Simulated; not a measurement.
1T (CdI2-type) CdI2 was calculated with r²SCAN (plane waves, PAW).

Numerical settings: plane-wave cutoff 600 eV, 12×12×6 k mesh (along the axes of the cell as run), finite displacements, scalar-relativistic PAW data made under PBE.

Computed at the level's own relaxed cell.

What does this level give for the electronic dielectric constant ε∞ (mean over three axes) and static dielectric constant (mean over three axes)?


* **electronic dielectric constant ε∞ (mean over three axes)**: 4.50
* **static dielectric constant (mean over three axes)**: 9.67

Note: the cell comes from a level without a dispersion term, which matters for the spacing of layers, chains or molecules; the cell has widely spaced layers and the level no dispersion term, so their spacing and the moduli can rest on weak binding.

Spin–orbit coupling is not included.
